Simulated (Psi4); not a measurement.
**B3LYP/6-31G(d) (Cartesian functions) run of BSiH5 (boranylsilane)**

What is the vertical singlet–triplet gap of BSiH5 (boranylsilane) at B3LYP/6-31G* (Cartesian functions)? 

The results are computed with Psi4 1.11.

1 further run of the same task is left out (set aside as unsound or not needed).

## (1) The system as given

BSiH5: 7 atoms, total charge 0, spin state singlet. As SMILES, `B[SiH3]`. The coordinates come from a PBE0-D4/def2-TZVP relaxation.

Bond lengths: B1–Si2 2.010 Å, B1–H3 1.196 Å, B1–H4 1.195 Å, Si2–H5 1.492 Å, Si2–H6 1.492 Å, Si2–H7 1.487 Å. Angles: B1–Si2–H5 108.8°, B1–Si2–H6 108.8°, B1–Si2–H7 115.1°, Si2–B1–H3 118.9°, Si2–B1–H4 123.6°, H5–Si2–H6 107.3°, H5–Si2–H7 108.3°, H6–Si2–H7 108.3°, H3–B1–H4 117.5°.

## (2) Energy and forces at B3LYP/6-31G(d) (Cartesian functions)

bh5si.inp reads:

```
memory 2200 MB

molecule {
  0 1
  B
  Si 1 2.009933
  H 1 1.19642 2 118.94554
  H 1 1.194994 3 117.45115 2 -179.99763
  H 2 1.492369 1 108.78924 4 121.71038
  H 2 1.492263 5 107.3331 1 -117.54871
  H 2 1.487359 6 108.28026 5 116.68502
  symmetry c1
}

set {
  basis 6-31G*
  reference rks
  puream false
  e_convergence 1e-09
  d_convergence 1e-08
  scf_type pk
  dft_radial_points 99
  dft_spherical_points 590
}

gradient("b3lyp")
print_variables()
```

On the command line:

```bash
$ psi4 -n 1 bh5si.inp bh5si.out
```

bh5si.out:

```text
[...]
  Running in c1 symmetry.
[...]
  Nuclear repulsion =   47.564449245815545
[...]
  Multiplicity = 1
[...]
  Nalpha       = 12
  Nbeta        = 12
[...]
    Number of basis functions: 44
[...]
   @RKS iter   1:  -317.25157624775176   -5.68969e-01   5.64546e-03 DIIS/ADIIS
[...]
   @RKS iter   9:  -317.30459261098270   -9.20863e-12   6.31618e-09 DIIS
[...]
    Orbital Energies [Eh]
    ---------------------
    Doubly Occupied:
       1A    -66.112704     2A     -6.776526     3A     -5.268191
       4A     -3.626742     5A     -3.626458     6A     -3.625332
       7A     -0.557190     8A     -0.480212     9A     -0.370096
      10A     -0.349432    11A     -0.333054    12A     -0.298853
[...]
  @RKS Final Energy:  -317.30459261098270
   => Energetics <=
    Nuclear Repulsion Energy =             47.5644492458155455
    One-Electron Energy =                -531.4421662779222970
    Two-Electron Energy =                 188.1961922392886493
    DFT Exchange-Correlation Energy =     -21.6230678181646141
    Empirical Dispersion Energy =           0.0000000000000000
    VV10 Nonlocal Energy =                  0.0000000000000000
    Total Energy =                       -317.3045926109826951
[...]
 Multipole Moments:
 ------------------------------------------------------------------------------------
     Multipole            Electronic (a.u.)      Nuclear  (a.u.)        Total (a.u.)
 ------------------------------------------------------------------------------------
 L = 1.  Multiply by 2.5417464519 to convert [e a0] to [Debye]
 Dipole X            :         -0.0001250            0.0000434           -0.0000816
 Dipole Y            :         -0.1724584            0.1610882           -0.0113702
 Dipole Z            :         -0.8544272            0.6811895           -0.1732377
 Magnitude           :                                                    0.1736104
[...]
  -Total Gradient:
     Atom            X                  Y                   Z
    ------   -----------------  -----------------  -----------------
       1       -0.000005563353    -0.000011862362     0.002597664968
       2       -0.000031643710     0.000060231108    -0.001181406440
       3        0.000002275642     0.000277553021     0.000422730134
       4        0.000001922240    -0.000236362600     0.000326829349
       5       -0.000212492021    -0.000169528125    -0.000735343900
       6        0.000243450538    -0.000186332609    -0.000748867086
       7        0.000002043183     0.000266659095    -0.000682002395
[...]
```

It took 9.3 s on 1 thread of AMD EPYC 7R43 (Zen 3), shared host; peak memory 0.71 GiB.

## (3) The triplet: a single-point energy at UB3LYP/6-31G(d) (Cartesian functions)

bh5si.xyz reads:

```xyz
7
BH5Si
B     -0.043200    -1.189000     0.204300
Si     0.089100     0.785300    -0.148500
H     -1.126000    -1.690600     0.290100
H      0.906400    -1.902500     0.335400
H     -0.616000     1.093400    -1.427200
H     -0.623600     1.516700     0.939600
H      1.474500     1.318800    -0.239500
```

job.py reads:

```python
import psi4

psi4.set_memory(2200000000)
psi4.set_num_threads(1)
psi4.set_output_file('psi4.out', False)

with open('bh5si.xyz') as f:
    atoms = ''.join(f.readlines()[2:])
geom = psi4.geometry('0 3\n' + atoms + 'symmetry c1\nno_reorient\nno_com')

psi4.set_options({
    'basis': '6-31G*',
    'reference': 'uks',
    'puream': False,
    'e_convergence': 1e-09,
    'd_convergence': 1e-08,
    'scf_type': 'pk',
    'dft_radial_points': 99,
    'dft_spherical_points': 590,
    'maxiter': 100,
})

e, wfn = psi4.energy("B3LYP", return_wfn=True)
psi4.oeprop(wfn, "MAYER_INDICES", "LOWDIN_CHARGES", "DIPOLE")
print(f'total energy {e:.8f} hartree = {e * 27.211386:.5f} eV')
for k, v in sorted(psi4.core.scalar_variables().items()):
    print(f'{k:45s} {v:18.10f}')
```

On the command line:

```bash
$ python job.py
```

psi4.out:

```text
[...]
  Running in c1 symmetry.
[...]
  Nuclear repulsion =   47.564448936710974
[...]
  Multiplicity = 3
[...]
  Nalpha       = 13
  Nbeta        = 11
[...]
    Number of basis functions: 44
[...]
   @UKS iter   1:  -317.10900374999949   -4.26397e-01   6.29718e-03 DIIS/ADIIS
[...]
   @UKS iter  12:  -317.17179253215960   -9.66338e-12   9.26530e-09 DIIS
[...]
   @S^2 Observed:                2.003652975E+00
[...]
    Orbital Energies [Eh]
    ---------------------
    Alpha Occupied:
       1A    -66.180036     2A     -6.749116     3A     -5.329906
       4A     -3.692884     5A     -3.686518     6A     -3.686103
       7A     -0.600667     8A     -0.494351     9A     -0.389418
      10A     -0.382257    11A     -0.345057    12A     -0.342977
      13A     -0.167518
    Alpha Virtual:
      14A      0.028260    15A      0.039007    16A      0.065148
      17A      0.104817    18A      0.149156    19A      0.177198
      20A      0.209104    21A      0.220562    22A      0.243710
      23A      0.258140    24A      0.389563    25A      0.422183
[...]
  @UKS Final Energy:  -317.17179253215960
   => Energetics <=
    Nuclear Repulsion Energy =             47.5644489367109742
    One-Electron Energy =                -530.6132034990371267
    Two-Electron Energy =                 187.4697227023466439
    DFT Exchange-Correlation Energy =     -21.5927606721800522
    Empirical Dispersion Energy =           0.0000000000000000
    VV10 Nonlocal Energy =                  0.0000000000000000
    Total Energy =                       -317.1717925321595999
[...]
 Multipole Moments:
 ------------------------------------------------------------------------------------
     Multipole            Electronic (a.u.)      Nuclear  (a.u.)        Total (a.u.)
 ------------------------------------------------------------------------------------
 L = 1.  Multiply by 2.5417464519 to convert [e a0] to [Debye]
 Dipole X            :         -1.9094806            1.9779763            0.0684957
 Dipole Y            :         -9.4996830           10.1761752            0.6764921
 Dipole Z            :          2.0696400           -2.1903816           -0.1207416
 Magnitude           :                                                    0.6905880
[...]
```

Standard output:

```text
total energy -317.17179253 hartree = -8630.68407 eV
CURRENT ENERGY                                   -317.1717925322
CURRENT REFERENCE ENERGY                         -317.1717925322
DD SOLVATION ENERGY                                 0.0000000000
DFT FUNCTIONAL TOTAL ENERGY                      -317.1717925322
DFT TOTAL ENERGY                                 -317.1717925322
DFT VV10 ENERGY                                     0.0000000000
DFT XC ENERGY                                     -21.5927606722
GRID ELECTRONS ALPHA                               12.9999998730
GRID ELECTRONS BETA                                10.9999999736
GRID ELECTRONS TOTAL                               23.9999998466
NUCLEAR REPULSION ENERGY                           47.5644489367
ONE-ELECTRON ENERGY                              -530.6132034990
PCM POLARIZATION ENERGY                             0.0000000000
PE ENERGY                                           0.0000000000
SCF ITERATION ENERGY                             -317.1717925322
SCF ITERATIONS                                     12.0000000000
SCF TOTAL ENERGY                                 -317.1717925322
TWO-ELECTRON ENERGY                               187.4697227023
XC GRID RADIAL POINTS                              99.0000000000
XC GRID SPHERICAL POINTS                          590.0000000000
XC GRID TOTAL POINTS                           390184.0000000000
```

It took 15 s on 1 thread of AMD EPYC 7R43 (Zen 3), shared host; peak memory 0.7 GiB.

## (4) Summary of results

At B3LYP/6-31G* (Cartesian functions):

| quantity | value |
| --- | --- |
| singlet: total energy | -317.30459 Eh |
| singlet: dipole moment | 0.44 D |
| singlet: HOMO energy | -8.13 eV |
| singlet: LUMO energy | -2.36 eV |
| singlet: HOMO–LUMO gap | 5.77 eV |
| singlet: largest force on an atom | 0.134 eV/Å |
| triplet: total energy | -317.17179 Eh |
| triplet: dipole moment | 1.76 D |
| triplet: HOMO energy (highest over α and β) | -4.56 eV |
| triplet: ⟨S²⟩ | 2.004 |
| vertical energy of the triplet above the singlet | 3.614 eV |

In words: At this shape the triplet lies 3.61 eV (83 kcal/mol) above the singlet.
